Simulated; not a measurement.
Steps of a relaxation of C$_{2}$H$_{2}$N$_{2}$, SMILES `C=NC#N` with RKS PBE0-D4/def2-TZVP.

```sh
$ dft run in.yaml --threads 2 --pin off --events-out ev --progress --plain --max-ram 4352MiB
```

```yaml
crystal:
  periodic: [false, false, false]
  atoms:
    - {symbol: C, position_ang: [-0.385001, 0.855258, -0.196307]}
    - {symbol: N, position_ang: [-0.523582, -0.423231, -0.185435]}
    - {symbol: C, position_ang: [0.443786, -1.251328, 0.216049]}
    - {symbol: N, position_ang: [1.202847, -2.094915, 0.540355]}
    - {symbol: H, position_ang: [0.540498, 1.381395, 0.123852]}
    - {symbol: H, position_ang: [-1.236448, 1.468822, -0.544715]}
basis:
  gaussian: {orbitals: def2-TZVP}
hamiltonian: {xc: pbe0, dispersion: d4}
relax: {f_tol: 0.005, max_steps: 150}
```

Positions (Å) and forces (eV/Å) along the path, 8 of 8 steps:

```xyz
6
step=1 energy=-5080.6317 eV
C    -0.385    0.855   -0.196    0.105   -0.578    0.068
N    -0.524   -0.423   -0.185    0.158    0.985    0.009
C     0.444   -1.251    0.216    1.439   -1.537    0.613
N     1.203   -2.095    0.540   -1.651    1.908   -0.709
H     0.540    1.381    0.124   -0.508   -0.355   -0.173
H    -1.236    1.469   -0.545    0.458   -0.424    0.193
6
step=2 energy=-5080.6923 eV
C    -0.380    0.844   -0.194    0.072   -0.066    0.032
N    -0.528   -0.419   -0.188   -0.095    0.241   -0.046
C     0.440   -1.238    0.214    0.027   -0.069    0.011
N     1.191   -2.057    0.535    0.013    0.083    0.001
H     0.538    1.352    0.124   -0.142   -0.096   -0.048
H    -1.219    1.453   -0.537    0.124   -0.093    0.049
6
step=3 energy=-5080.6948 eV
C    -0.380    0.841   -0.193    0.052    0.028    0.010
N    -0.534   -0.418   -0.190   -0.091   -0.005   -0.033
C     0.437   -1.234    0.213   -0.015   -0.056   -0.001
N     1.194   -2.046    0.535    0.054    0.029    0.018
H     0.537    1.340    0.125    0.003   -0.005    0.004
H    -1.212    1.452   -0.535   -0.003    0.009    0.002
6
step=4 energy=-5080.6957 eV
C    -0.380    0.838   -0.196    0.013    0.038    0.044
N    -0.541   -0.419   -0.193   -0.051   -0.044   -0.025
C     0.434   -1.232    0.212   -0.022   -0.054   -0.010
N     1.198   -2.036    0.537    0.042    0.023    0.016
H     0.539    1.330    0.126    0.036    0.015   -0.001
H    -1.208    1.455   -0.531   -0.019    0.022   -0.024
6
step=5 energy=-5080.6961 eV
C    -0.377    0.837   -0.194   -0.128    0.048   -0.030
N    -0.545   -0.420   -0.195   -0.016   -0.058   -0.007
C     0.427   -1.237    0.209    0.024    0.025    0.008
N     1.202   -2.028    0.538    0.015   -0.018    0.005
H     0.541    1.330    0.127    0.063   -0.008    0.018
H    -1.207    1.454   -0.531    0.042    0.011    0.006
6
step=6 energy=-5080.6960 eV rejected
C    -0.384    0.833   -0.188    0.047    0.011   -0.102
N    -0.557   -0.424   -0.198    0.012   -0.041    0.035
C     0.425   -1.232    0.208    0.004   -0.041    0.014
N     1.210   -2.013    0.538   -0.028    0.030   -0.016
H     0.546    1.309    0.128    0.009    0.027    0.043
H    -1.198    1.463   -0.534   -0.043    0.014    0.026
6
step=7 energy=-5080.6966 eV
C    -0.380    0.835   -0.195   -0.004    0.001    0.018
N    -0.551   -0.422   -0.196   -0.002   -0.002   -0.007
C     0.427   -1.234    0.209    0.001   -0.002    0.002
N     1.206   -2.022    0.539   -0.001    0.007   -0.001
H     0.543    1.320    0.128    0.003   -0.004   -0.006
H    -1.204    1.460   -0.531    0.003    0.001   -0.005
6
step=8 energy=-5080.6967 eV
C    -0.381    0.834   -0.194    0.002    0.000   -0.004
N    -0.553   -0.423   -0.197    0.001   -0.001    0.002
C     0.426   -1.234    0.208   -0.002    0.002   -0.001
N     1.207   -2.019    0.539    0.001   -0.001    0.000
H     0.544    1.317    0.128   -0.001    0.000    0.001
H    -1.203    1.460   -0.531   -0.001    0.001    0.001
```

Run time 15 s (2 threads of an Arm Neoverse V2 on a shared host); peak host memory 0.21 GiB.
